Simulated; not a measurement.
Ideal-gas functions of `N=C1OCO1` at 600 K and 1 bar, from a frequency run at PBE0-D4/def2-TZVP.

Molar mass 73.05 g/mol, point group Cs (symmetry number 1), electronic degeneracy 1, moments of inertia 35.343, 89.553, 121.554 u Å². Harmonic wavenumbers (cm⁻¹, unscaled): 244, 485, 717, 747, 825, 952, 987, 1050, 1114, 1124, 1154, 1208, 1417, 1538, 1889, 3072, 3142, 3591.

Use S(trans) = R[1.5 ln M + 2.5 ln T − 1.1517]; rotational temperatures θ = 24.2544 K / I; S(rot) = R[ln(√π/σ · √(T³/θAθBθC)) + 1.5]; for each mode x = 1.438777 ν̃/T, S = R[x/(eˣ − 1) − ln(1 − e⁻ˣ)] and H = RT x/(eˣ − 1); 1 cm⁻¹ = 0.0119627 kJ/mol; R = 8.31446 J/(mol·K).

Problem. By hand: the entropy, in J/(mol·K).

Solution. Translation 176.9. Rotation: θ = 0.6863, 0.2708, 0.1995 K, giving 110.7. Vibration, mode by mode: 12.89, 7.51, 4.76, 4.50, 3.88, 3.05, 2.86, 2.54, 2.25, 2.20, 2.08, 1.88, 1.26, 1.00, 0.50, 0.04, 0.04, 0.01, in all 53.2. Electronic 0.0. Sum 340.8 J/(mol·K).

Problem. By hand: H − E and G − E in kJ/mol, counted from the electronic energy.

Solution. Zero-point energy ½ × 25256 × 0.0119627 = 151.1; thermal vibration 20.3; translation, rotation and pV give 4 RT = 20.0. H − E = 191.4 kJ/mol, and G − E = 191.4 − 600 × 340.8/1000 = -13.1 kJ/mol.

Vibration gives 16 % of the entropy. The sum counts one conformer and one mirror image; others add a mixing term.

Wall-clock times of runs on this molecule (8 atoms): PBE0-D4/def2-TZVP relaxation, 13 s; PBE0-D4/def2-TZVP vibrational analysis, 62 s. They ran on 2 threads of Intel Xeon Platinum 8581C. The hosts were shared, and the program was a development build.
